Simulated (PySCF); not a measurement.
`N[C@@]12CC[C@@H]1C2`, C₅H₉N

Molfile (atoms numbered from 1):
```
C5H9N
     RDKit          3D

 15 16  0  0  0  0  0  0  0  0999 V2000
   -1.4102    0.1065   -1.4312 N   0  0  0  0  0  0  0  0  0  0  0  0
   -0.5231   -0.0243   -0.3306 C   0  0  1  0  0  0  0  0  0  0  0  0
    0.6035   -1.0576   -0.1641 C   0  0  0  0  0  0  0  0  0  0  0  0
    1.4694    0.0336    0.5001 C   0  0  0  0  0  0  0  0  0  0  0  0
    0.3351    1.0347    0.3222 C   0  0  2  0  0  0  0  0  0  0  0  0
   -0.8883    0.5138    1.0186 C   0  0  0  0  0  0  0  0  0  0  0  0
   -0.9094    0.0913   -2.3133 H   0  0  0  0  0  0  0  0  0  0  0  0
   -2.1023   -0.6357   -1.4386 H   0  0  0  0  0  0  0  0  0  0  0  0
    0.3594   -1.9215    0.4550 H   0  0  0  0  0  0  0  0  0  0  0  0
    1.0104   -1.4030   -1.1134 H   0  0  0  0  0  0  0  0  0  0  0  0
    2.3590    0.2816   -0.0748 H   0  0  0  0  0  0  0  0  0  0  0  0
    1.7550   -0.1583    1.5344 H   0  0  0  0  0  0  0  0  0  0  0  0
    0.4614    2.0762    0.0808 H   0  0  0  0  0  0  0  0  0  0  0  0
   -1.7392    1.1772    1.0351 H   0  0  0  0  0  0  0  0  0  0  0  0
   -0.7850   -0.1065    1.8977 H   0  0  0  0  0  0  0  0  0  0  0  0
  2  1  1  6
  2  3  1  0
  3  4  1  0
  4  5  1  0
  5  6  1  0
  5  2  1  0
  6  2  1  0
  1  7  1  0
  1  8  1  0
  3  9  1  0
  3 10  1  0
  4 11  1  0
  4 12  1  0
  5 13  1  6
  6 14  1  0
  6 15  1  0
M  END
```

Computed, not measured: PySCF, TDDFT CAM-B3LYP/aug-cc-pVDZ circular dichroism and optical rotation, one conformer, gas phase. Geometry: GFN2-xTB.

The molecule is flexible and this is one conformer; a measurement averages over conformers.

Stereocentres: C2 R, C5 R.

Task: Give the optical rotatory dispersion at 633, 589.3, 546, 436, 405, 365, 355 nm.

Result: [α] in deg dm⁻¹ (g/mL)⁻¹:
```csv
λ (nm),origin-invariant length gauge,modified velocity gauge,length gauge (centre of mass),isotropic polarisability (au)
633,+56.5,+55.0,+56.6,66.6
589.3,+67.5,+65.8,+67.6,66.8
546,+82.3,+80.2,+82.4,67.1
436,+156.2,+152.9,+156.4,68.4
405,+198.1,+194.2,+198.2,69.0
365,+286.5,+281.8,+286.6,70.0
355,+318.9,+313.9,+319.1,70.4
```

Task: And for the mirror image at 589.3 nm?

Result: -67.5 deg dm⁻¹ (g/mL)⁻¹ (origin-invariant length gauge): the same size and the opposite sign.

Task: What is the molar rotation [Φ] = [α]·M/100 of the geometry above at 589.3 nm?

Result: With M = 83.13 g/mol, +56.1 deg cm² dmol⁻¹ (origin-invariant length gauge).

The first excitation lies at 5.73 eV (216 nm) with R = +11.8 × 10⁻⁴⁰ esu² cm² (velocity form).

The PySCF run behind this (15 atoms in its input) took 54 s of wall time on one thread of Intel Xeon Platinum 8488C, with a peak memory of 0.92 GiB. The host was shared, so the time is rough.
